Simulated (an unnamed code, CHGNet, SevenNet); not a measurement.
HgI2 (P4₂/nmc, No. 137): properties by level of theory

| level (code) | equilibrium lattice constant a (Å) | c axis length (Å) |
|---|---|---|
| CHGNet 0.3.0 | 4.516 | 13.756 |
| CHGNet-r²SCAN | 4.330 | 13.772 |
| SevenNet-0 | 4.543 | 13.384 |
| SevenNet-l3i5 | 4.496 | 14.101 |
| PBEsol (unnamed code) | 4.399 | 12.397 |

Caveats: the layered structure is the same as under PBEsol, but the gap between the layers, stacked along c, is wider (CHGNet 0.3.0, CHGNet-r²SCAN, SevenNet-0, SevenNet-l3i5); the relaxation could not lower the start's symmetry, so the cell can be a saddle point above a distorted one (CHGNet 0.3.0, CHGNet-r²SCAN, SevenNet-0, SevenNet-l3i5, PBEsol). The unnamed code's density-functional and Hartree–Fock values are scalar-relativistic unless marked +SOC, with PAW data made under PBE.

The unnamed code is a program for electronic structure.
